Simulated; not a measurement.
# C3H6O: vertical spin-state energies from a Python script

Which spin state of C3H6O lies lowest at this geometry? Aim: vertical spin-state energies, for C3H6O, run from a script. SMILES: C=COC.

All numbers are computed with an electronic-structure code, driven from Python. Level of theory: Hartree-Fock/cc-pVDZ.

## 1. The system

Bond lengths: C1–C2 1.353 Å, C2–O3 1.365 Å, O3–C4 1.516 Å, C1–H5 1.037 Å, C1–H6 1.146 Å, C2–H7 1.058 Å, C4–H8 1.093 Å, C4–H9 1.039 Å, C4–H10 1.078 Å. Angles: C1–C2–O3 127.9°, C1–C2–H7 123.4°, O3–C2–H7 108.7°, C2–C1–H5 126.2°, C2–C1–H6 115.7°, H5–C1–H6 117.8°, C2–O3–C4 113.9°, O3–C4–H8 104.1°, O3–C4–H9 108.0°, O3–C4–H10 108.9°, H8–C4–H9 110.3°, H8–C4–H10 109.2°, H9–C4–H10 115.7°.

No structure file is read: the coordinates are typed or built in the script.

## 2. The code

c3h6o.py reads:

```python
"""Gap between spin states of C3H6O at one geometry."""

import dft as az

geometry_ang = [
    ("C", (0.0893, 1.3202, 0.5829)),
    ("C", (-0.9414, 0.4884, 0.3085)),
    ("O", (-0.8871, -0.759, -0.2431)),
    ("C", (0.5178, -1.2222, -0.5754)),
    ("H", (1.0873, 1.155, 0.3526)),
    ("H", (-0.1989, 2.3464, 1.0044)),
    ("H", (-1.951, 0.7211, 0.524)),
    ("H", (0.3759, -2.2228, -0.9926)),
    ("H", (0.9055, -0.5819, -1.2962)),
    ("H", (1.0857, -1.2964, 0.3379)),
]
c3h6o = az.Crystal.molecule()
for symbol, xyz in geometry_ang:
    c3h6o = c3h6o.atom(symbol, xyz)

calc = (
    c3h6o.calculation()
    .basis(gaussian="cc-pVDZ")
    .functional("HF")
)
found = {}
for unpaired in [0, 2]:
    rep = calc.spin("collinear", total=unpaired).run().report
    s = unpaired / 2
    found[unpaired] = rep["free_energy_ev"]
    print(f"2S+1 = {unpaired + 1}: E = {found[unpaired]:.5f} eV, <S^2> = {abs(rep['mean_field']['state']['spin_squared']):.3f} (pure state {s * (s + 1):.2f})")
lowest = min(found, key=found.get)
for unpaired, e in found.items():
    print(f"multiplicity {unpaired + 1}: {(e - found[lowest]):.3f} eV above the lowest")
```

## 3. What the engine is handed

The engine receives this input (first run):

```yaml
crystal:
  periodic: [false, false, false]
  atoms:
    - { symbol: C, position_ang: [0.0893, 1.3202, 0.5829] }
    - { symbol: C, position_ang: [-0.9414, 0.4884, 0.3085] }
    - { symbol: O, position_ang: [-0.8871, -0.759, -0.2431] }
    - { symbol: C, position_ang: [0.5178, -1.2222, -0.5754] }
    - { symbol: H, position_ang: [1.0873, 1.155, 0.3526] }
    - { symbol: H, position_ang: [-0.1989, 2.3464, 1.0044] }
    - { symbol: H, position_ang: [-1.951, 0.7211, 0.524] }
    - { symbol: H, position_ang: [0.3759, -2.2228, -0.9926] }
    - { symbol: H, position_ang: [0.9055, -0.5819, -1.2962] }
    - { symbol: H, position_ang: [1.0857, -1.2964, 0.3379] }
basis:
  gaussian:
    orbitals: cc-pVDZ
hamiltonian:
  xc: hf
magnetization:
  spin_polarized: true
  initial_magnetization: 0.0
```

## 4. The run

Run with:

```sh
python c3h6o.py
```

Output:

```text
2S+1 = 1: E = -5222.30083 eV, <S^2> = 0.000 (pure state 0.00)
2S+1 = 3: E = -5218.80693 eV, <S^2> = 2.021 (pure state 2.00)
multiplicity 1: 0.000 eV above the lowest
multiplicity 3: 3.494 eV above the lowest
```

Wall time 3.2 s (1 thread of Arm Neoverse V1, shared host); peak memory 0.22 GiB.

## 5. What changed from run to run

The engine's inputs for the other runs:

Run 2, against run 1:

```diff
@@ -21 +21 @@
-  initial_magnetization: 0.0
+  initial_magnetization: 2.0
```

## 6. The runs side by side

From the records of these 2 runs:

```
run  2S+1  energy from run 1 (eV)  <S²>  SCF cycles  CPU time (s)
  1     1                  0.0000  0.00          51           1.7
  2     3                  3.4939  2.02          14           1.1
```

## 7. What came out

| quantity | value |
| --- | --- |
| runs compared | 2 |
| lowest | run 1 (2S+1 = 1) |
| next above it by | 3.494 eV |

What this shows: In order: multiplicity 1 (+0.00 eV) and multiplicity 3 (+3.49 eV), all at the one geometry. Notes:
- The geometry is a force-field or estimated start, not a minimum of this method, and the basis set is short of its limit. All parts are taken at fixed geometry, without zero-point energy.
